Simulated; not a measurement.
Two isomers of C2H4OS: A = `C=C(O)S`, B = `CSC=O`.

Calculated with an electronic-structure code (gas phase, PBE0-D4/def2-TZVP geometries, no zero-point term in ΔE). CBS: MP2 limit from def2 TZ/QZ plus the TZ coupled-cluster correction, frozen cores. Functionals use def2-TZVPP. B3LYP here is the variant with VWN-RPA as its local correlation; programs differ in this. One conformer a species, not always the lowest.

Q: Which isomer does CCSD(T)/CBS put lower? Give the gap. (Estimate.)

A: The calculation gave: B, by 13.3 kcal/mol.

Q: Give E(B) − E(A) in kcal/mol with CCSD/def2-TZVPP, B2PLYP, B3LYP, MP2/def2-TZVPP, CCSD(T)/def2-SVP, HF/def2-TZVPP, BLYP-D4. (Estimate.)

A: Computed: CCSD/def2-TZVPP -13.3, B2PLYP -15.8, B3LYP -15.5, MP2/def2-TZVPP -14.7, CCSD(T)/def2-SVP -15.7, HF/def2-TZVPP -14.6, BLYP-D4 -16.9. None reverses the order clearly.

Q: Does the order hold for the free energy at 298.15 K (harmonic terms from PBE0-D4)? (Best estimate.)

A: Computed: Yes: G(B) − G(A) = -13.2 kcal/mol, for one conformer each.

Largest T1 diagnostic: 0.016.

From PBE to PBE0 (25 % exact exchange), in def2-TZVPP and without D4, E(B) − E(A) moves by +1.6 kcal/mol. Leaving LDA and LC-ωPBE aside and taking each functional with its dispersion term where it has one, the values, not all of them listed here, spread over 3.6 kcal/mol, from revPBE-D4 to ωB97M-V. LDA lies +4.0 kcal/mol from PBE without D4.

Wall times of runs on species here (8 atoms): BLYP-D4/def2-TZVPP single point (2 runs), 1.9 to 2.2 s each; PBE-D4/def2-TZVPP single point (2 runs), 2.3 to 2.7 s each; wB97M-V/def2-TZVPP single point (2 runs), 10 to 11 s each; PBE0-D4/def2-TZVP vibrational analysis (2 runs), 93 s to 1.7 min each. They ran on 2 threads of Arm Neoverse V1. The hosts were shared, so the times are rough. The program was a development build.
